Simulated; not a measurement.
Input:

Input:
```yaml
crystal:
  periodic: [false, false, false]
  atoms:
    - {symbol: S, position_ang: [0.04104606, 0.00602769, 0.66113542]}
    - {symbol: H, position_ang: [-0.02909061, 0.01979387, -0.66742996]}
basis:
  gaussian:
    orbitals: def2-TZVP
hamiltonian:
  xc: b3lyp
  dispersion: d3bj
magnetization: {spin_polarized: true, initial_magnetization: 1}
relax: {f_tol: 0.002, max_steps: 150}
```

**Question.** What final total energy does it print?

**Answer.** -398.77482 Eh (B3LYP-D3(BJ)/def2-TZVP). The basis has 43 functions.
